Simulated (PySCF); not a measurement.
Isomers of C4H5O2 (doublet state), one GFN2-xTB conformer each. Single-point energies are computed at B3LYP/pcH-1 (PySCF, gas phase, no added dispersion term), electronic only. GFN2-xTB treats the open shell by occupation alone, and not every SCF solution was tested for stability.

```
        SMILES  GFN2-xTB relative energy (kJ/mol)
  O=C1C[CH]OC1                               72.7
  O=C1[CH]COC1                               52.8
[CH2]C(=C)OC=O                               99.1
  O=C1[CH]OCC1                                0.0
C/C=[C]\C(=O)O                              125.5
```

Conformers: `[CH2:1][C:2](=[CH2:3])[O:4][CH:5]=[O:6]` (doublet state) with H–C1–C2–C3 179° and -2°, C1–C2–O4–C5 -47°, C2–O4–C5–O6 -1°; `[CH3:1]/[CH:2]=[C:3]\[C:4](=[O:5])[OH:6]` (doublet state) with C3–C4–O6–H -179°.

Problem. What does B3LYP/pcH-1 give for the same structures?

Solution. 
```csv
SMILES,B3LYP/pcH-1 E (Eh),B3LYP/pcH-1 (kJ/mol),GFN2-xTB (kJ/mol),point group
O=C1[CH]OCC1,-305.84719,0.0,0.0,Cs
[CH2]C(=C)OC=O,-305.83587,29.7,99.1,C1
O=C1[CH]COC1,-305.82709,52.8,52.8,Cs
C/C=[C]\C(=O)O,-305.82493,58.4,125.5,–
O=C1C[CH]OC1,-305.82320,63.0,72.7,near Cs
```

Both levels put the same isomer lowest; measured from each level's own lowest isomer, the values differ by up to 69.4 kJ/mol ([CH2]C(=C)OC=O: 99.1 against 29.7). Neighbours under 21 kJ/mol apart (O=C1[CH]COC1 and C/C=[C]\C(=O)O; C/C=[C]\C(=O)O and O=C1C[CH]OC1) can change places with a better method, another conformer or zero-point energy.

Cost: 5 timed runs behind this (inputs of 11 atoms) needed 23 to 28 s of wall time each (median 25 s), on one thread (processor not recorded).
